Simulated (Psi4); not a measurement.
Dimer: H2O (SMILES O) (first 3 atoms) with C2H4 (SMILES C=C); geometry from B3LYP-D3(BJ)/def2-TZVP, rigid monomers moved along the line of their centres of mass till H3···C5 is 4.41 Å.
(charge 0, multiplicity 1):
```xyz
9

O      0.137     0.073    -0.507
H     -0.677     0.522    -0.758
H      0.116     0.040     0.459
C     -0.369    -0.643     4.792
C      0.259     0.525     4.843
H     -1.449    -0.712     4.854
H      0.170    -1.577     4.691
H      1.339     0.594     4.785
H     -0.281     1.458     4.947
```

Calculation: SAPT0/jun-cc-pV(D+d)Z (Psi4).

Problem. Give the four SAPT terms and the total, and say what mostly holds the pair together.

Solution. electrostatics -0.43, exchange 0.01, induction -0.02, dispersion -0.06, total -0.51 kcal/mol; the largest attraction is electrostatics.
